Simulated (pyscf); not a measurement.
## Substitution at Si: F–Si(SiH₃)(SiH₃)–SiH₃ (SMILES F[Si]([SiH3])([SiH3])[SiH3]) + CH₃• (SMILES [CH3]) → H₃C–Si(F)(SiH₃)–SiH₃ (SMILES C[Si](F)([SiH3])[SiH3]) + SiH₃• (SMILES [SiH3])

Gas phase, doublet surface, charge 0. Bonds broken: Si2–Si3. Bonds formed: Si2–C15. Structures and frequencies: ωB97X-D3(BJ)/def2-SVP in PySCF.

Transition state (Å):

```xyz
18

F     -0.7289    -1.9122     0.7937
Si    -0.4173    -0.3185     0.4689
Si    -1.4184    -0.1300    -1.6635
Si    -1.7592     1.2568     1.5795
Si     1.7803     0.2513    -0.1209
H     -1.1596     1.2584    -2.1582
H     -0.8279    -1.1010    -2.6335
H     -2.8961    -0.3426    -1.5963
H     -2.5736     2.0245     0.5897
H     -2.6770     0.5070     2.4867
H     -0.9437     2.2136     2.3824
H      2.7604    -0.7228     0.4401
H      2.0652     1.6091     0.4344
H      1.9356     0.2995    -1.6054
C      0.5646    -0.4140     2.6433
H     -0.3184    -0.5566     3.2768
H      1.1380     0.4996     2.8340
H      1.1474    -1.3236     2.4667
```

One imaginary mode, 296i cm⁻¹; descent along it reached the two sides named, in the forms told below.

```csv
bond,change,reactant side (Å),saddle,product side
Si2–Si3,breaks,2.334,2.363,3.3
Si2–C15,forms,3.2,2.388,1.874
```

Electronic energies relative to the separated reactants (kcal/mol):

```
level                   barrier  reaction energy  reverse barrier
----------------------  -------  ---------------  ---------------
ωB97X-D3(BJ)/def2-TZVP      1.6            -11.8             13.4
PBE/def2-TZVP               0.1            -15.4             15.5
r²SCAN/def2-TZVP            1.7            -13.6             15.4
B3LYP-D3(BJ)/def2-TZVP      2.5            -13.7             16.2
PBE0-D3(BJ)/def2-TZVP       0.6            -14.2             14.9
M06-2X/def2-TZVP            2.8            -18.1             20.9
ωB97M-D3(BJ)/def2-TZVP      2.9            -15.8             18.7
HF/def2-TZVP               23.3            -10.9             34.2
```

With ωB97M-D3(BJ)/def2-TZVP energies and thermal terms (ideal gas, 1 atm, RRHO with modes under 100 cm⁻¹ raised to 100, one conformer, R ln 2 for chiral ones without a mode under 150 cm⁻¹), in kcal/mol:

```tsv
T (K)	ΔH‡	ΔG‡	ΔH	ΔG
298	4.6	15.3	-14.4	-15.0
600	4.6	26.2	-15.1	-15.2
900	5.0	36.9	-15.4	-15.2
1200	5.4	47.4	-15.6	-15.1
```

On the product side the descent ends in a complex, 4.7 kcal/mol under the separated species and 18.1 kcal/mol under the saddle at ωB97X-D3(BJ)/def2-TZVP. One saddle was located; it need not be the lowest between these sides. The angle at the attacked Si is 178°.
